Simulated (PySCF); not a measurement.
Species: C₅H₁₀N (doublet state).
SMILES with atom numbers: `[CH2:1]/[CH:2]=[CH:3]/[N:4]([CH3:5])[CH3:6]` (hydrogens: H7, H8 on C1; H9 on C2; H10 on C3; H11, H12, H13 on C5; H14, H15, H16 on C6)

Structure used (GFN2-xTB), in Å, numbered top down from 1:
```xyz
16
C5H10N angstrom
C      2.891   -0.144    0.156
C      1.560   -0.456    0.206
C      0.549    0.470    0.013
N     -0.802    0.245    0.126
C     -1.302   -1.092    0.316
C     -1.708    1.151   -0.530
H      3.647   -0.894    0.297
H      3.222    0.862   -0.028
H      1.295   -1.487    0.394
H      0.814    1.495   -0.197
H     -1.200   -1.708   -0.587
H     -2.358   -1.040    0.581
H     -0.764   -1.573    1.131
H     -1.918    0.845   -1.564
H     -2.652    1.184    0.017
H     -1.280    2.151   -0.547
```

The hyperfine couplings belong to this conformer and change with its torsions.

Computed with UKS B3LYP, pcH-1 on C H N, non-relativistic, mean-field spin-orbit, GIAO (PySCF). One conformer (not necessarily the lowest) at the GFN2-xTB geometry, without solvent, vibrations or thermal averaging. Couplings are sensitive to structure, and on GFN2-xTB geometries they can be far from those on DFT ones. The frame is twisted about the C3–N4 bond at this geometry (dihedral C2–C3–N4–C5 = -8°); couplings at other torsion angles weren't computed. Stability of the SCF solution: not tested.

Question: Break the g tensor into its mass correction, gauge correction and orbital-Zeeman/spin–orbit terms.

Answer: 
```
                    Δg (ppm)     1     2     3
relativistic mass correction  -164  -164  -164
            gauge correction     0    42    33
   orbital Zeeman/spin–orbit    -3   607  1120
                       total  -167   485   990
```

So g = 2.00215, 2.00280, 2.00331 and g_iso = 2.00276; the tensor is rhombic: the two nearest values differ by 44 % of g3 − g1. Axes: g2 points within 5° of the C1–C2 bond.

Question: How much does each term add to the isotropic shift?

Answer: The orbital-Zeeman/spin–orbit term 575, the mass correction -164 and the gauge correction 25 ppm, for a total of 436 ppm. The orbital-Zeeman/spin–orbit term is the largest in size. The mass correction is the same along every axis, so the anisotropy comes from the other two: their spans along these axes are 42 (gauge) and 1123 ppm (orbital Zeeman/spin–orbit).

Question: What effective moment and Curie constant follow for a powder?

Answer: With the mean of g² = 4.0110 and S(S+1) = 0.75: μ_eff = √(⟨g²⟩S(S+1)) = 1.734 μB and χT = 0.12505·⟨g²⟩·S(S+1) = 0.376 cm³ K/mol (cgs; spin-Hamiltonian part alone).

Question: In a frozen sample, at which fields do the three g values resonate at 9.5, 34, 94 and 263 GHz (hyperfine left aside), and which band first spreads them over more than twice a line width of 0.3 mT?

Answer: 
```csv
band,GHz,B(g3) mT,B(g2) mT,B(g1) mT,spread mT
X,9.5,338.82,338.90,339.01,0.20
Q,34.0,1212.61,1212.91,1213.31,0.70
W,94.0,3352.50,3353.34,3354.43,1.94
J,263.0,9379.86,9382.22,9385.28,5.42
```

The spread grows in proportion to the frequency. Q band is the first where it exceeds 0.6 mT.

Largest spin populations (Mulliken): C1 (+0.62), C3 (+0.48), C2 (-0.20) and N4 (+0.14). The angles at C1 add up to 360.0°, so it is planar.

The HOMO–LUMO gaps are 4.83 eV among the α and 5.17 eV among the β orbitals.

Time: 49 s (with the writing of density and orbital grids); peak memory 0.97 GiB. Hardware: Arm Neoverse V1, one thread, on a shared host.
